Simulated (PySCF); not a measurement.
# Assigning NMR signals

Cartesian coordinates in Å; atom numbers follow the order of the lines, from 1:
```xyz
15

F     2.721   -1.182    0.470
C     2.179    0.064    0.283
C     0.689    0.014    0.088
C    -0.004    1.202   -0.115
C    -1.375    1.186   -0.294
C    -2.065   -0.016   -0.274
C    -1.377   -1.199   -0.074
C    -0.005   -1.186    0.107
H     2.677    0.493   -0.596
H     2.440    0.655    1.170
H     0.535    2.139   -0.132
H    -1.907    2.113   -0.449
H    -3.135   -0.027   -0.413
H    -1.909   -2.139   -0.058
H     0.532   -2.109    0.264
```

- structure optimised with GFN2-xTB
- PBE0/pcSseg-1 with gauge-including orbitals
- run in PySCF 2.14
- one conformer, relativity neglected, gas phase, averaged over atoms made equivalent by symmetry, fast rotation or ring inversion

δ = σ(ref) − σ, references computed at the same level: ¹³C (σref 186.93) and ¹H (σref 31.72) vs TMS.

(1) Assign these signals to the numbered atoms. ¹³C{¹H} NMR (computed): δ 144.5, 134.1, 132.4, 127.9, 86.8.

(2) Assign these signals to the numbered atoms. ¹H NMR (400 MHz, computed): δ 7.72 (m, 2H), 7.58 (m, 2H), 7.57 (m, 1H), 5.97 (m, 2H).

Results:

(1) 
```tsv
δ (ppm)	atoms	environment	reason
144.5	C3	substituted aromatic carbon	–
134.1	C5/C7	aromatic CH	the aromatic region
132.4	C6	aromatic CH	–
127.9	C4/C8	aromatic CH	–
86.8	C2	sp3 CH2 bonded to F, on an aromatic ring	pulled downfield by the heteroatom
```

C5/C7 and C6 lie closer than the usual error of such a calculation, so a measured spectrum could show them in the other order.

(2) 
| δ (ppm) | atoms | environment | reason |
| --- | --- | --- | --- |
| 7.72 | H12/H14 | hydrogen on an aromatic CH | ring-current deshielding |
| 7.58 | H11/H15 | hydrogen on an aromatic CH | – |
| 7.57 | H13 | hydrogen on an aromatic CH | – |
| 5.97 | H9/H10 | hydrogen on an sp3 CH2 bonded to F, on an aromatic ring | its carbon carries F, hence the downfield position |

H11/H15 and H13 lie closer than the usual error of such a calculation, so a measured spectrum could show them in the other order.

Splittings by ¹⁹F in the carbon and heteronuclear signals aren't shown, as no couplings were computed. Shifts are as computed. Against solution values, carbons near 30 ppm lie about +3 ppm off and those near 130 ppm about +5 ppm. Of 1211 compounds with measured shifts, 218 miss one by over three times the rms of a fit or turn the order of signals round; such compounds aren't used in these exercises. Multiplicities follow the n + 1 count of equivalent neighbours, as no J values were calculated; m marks all less simple cases, F and P coupling included.

The PBE0/pcSseg-1 NMR shielding run behind this (15 atoms in its input) needed 39 s of wall time on one thread (processor not recorded).
